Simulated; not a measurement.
Atom: gallium atom, Ga, net charge 0, doublet state.

Basis-set convergence of Hartree-Fock and CCSD(T) correlation energies (hartree) with the program. Valence correlation only, unless marked. UHF or UKS for open shells. Spin-orbit coupling is left out. The frozen core is the preceding noble-gas configuration, with the filled d and f shells of earlier blocks. No relativistic terms.

| basis | functions | E(HF) | E(corr, CCSD(T)) |
|---|---|---|---|
| def2-SVP | 32 | -1922.97414 | -0.04393 |
| def2-TZVPP | 48 | -1923.22349 | -0.04778 |
| def2-QZVPP | 89 | -1923.26359 | -0.04915 |

Extrapolating the two largest sets (X = 3 and 4) as X^-3: E(corr) = (64·(-0.04915) - 27·(-0.04778))/37 = -0.0501 Eh, an estimate of the basis-set limit. The largest set recovers 98.0 % of it, the smallest 87.6 %.
